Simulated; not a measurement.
Born–Oppenheimer molecular dynamics of H₇NOSi (10 atoms, charge 0, multiplicity 1). It starts at the highest image of a converged band. Of that band: Beside the main top the profile has a ripple of under 15 meV (maxima at images 2, 4), which may be a very shallow well or noise. Neighbouring images differ by up to 2.1 eV, so the band resolves the path poorly. A vibrational analysis at the climbing image gives one clearly imaginary mode, 1282i cm⁻¹: a first-order saddle point.

Theory: RKS PBE-D4/6-31G*.

```json
{
 "ensemble": "NVE (velocity Verlet)",
 "time step": "0.5 fs",
 "steps asked": "200",
 "starting velocities drawn for": "100 K",
 "seed": "10870"
}
```

First frame:

```xyz
10
Properties=species:S:1:pos:R:3
Si -0.317 -0.091 -0.067
H -0.003 0.477 1.613
H 1.160 -0.409 -0.043
H -0.498 1.239 -0.726
N -0.823 -1.578 -0.833
H -1.760 -1.710 -1.213
H -0.125 -2.115 -1.345
O -1.995 0.001 0.902
H -2.243 -0.911 1.175
H -1.043 0.338 1.617
```

Problem. How far do the bonds stretch over the last three quarters of this one trajectory? (Pairs bonded in most of those frames.)

Solution. 
```json
{"bond": "Si1–H3", "mean (Å)": "1.514", "spread (Å)": "0.010", "shortest": "1.49", "longest": "1.54"}
{"bond": "Si1–H4", "mean (Å)": "1.501", "spread (Å)": "0.006", "shortest": "1.48", "longest": "1.51"}
{"bond": "Si1–N5", "mean (Å)": "1.735", "spread (Å)": "0.024", "shortest": "1.68", "longest": "1.77"}
{"bond": "Si1–O8", "mean (Å)": "1.708", "spread (Å)": "0.116", "shortest": "1.53", "longest": "1.88"}
{"bond": "H2–H10", "mean (Å)": "0.752", "spread (Å)": "0.012", "shortest": "0.73", "longest": "0.78"}
{"bond": "N5–H6", "mean (Å)": "1.022", "spread (Å)": "0.016", "shortest": "1.00", "longest": "1.05"}
{"bond": "N5–H7", "mean (Å)": "1.021", "spread (Å)": "0.014", "shortest": "1.00", "longest": "1.05"}
{"bond": "O8–H9", "mean (Å)": "0.979", "spread (Å)": "0.011", "shortest": "0.96", "longest": "1.00"}
```

Mean temperature of the second half: 1611 K. The conserved energy stayed within 0.094 meV per atom of its start (net change 0.034 meV per atom), so the integration is sound. The kinetic energy rose, since the run started high on the potential surface and went downhill. It ends in pieces (H2 + H5NOSi), so much of that is their flight and rotation, not heat. A run of 0.1 ps of so small a system gives no equilibrium averages. The orbitals stay closed-shell, which can raise the energy where a bond breaks towards radicals; this wasn't checked here.

Time of the run: 5.6 min on 1 thread of Arm Neoverse V1 (shared host), peak memory 0.11 GiB.
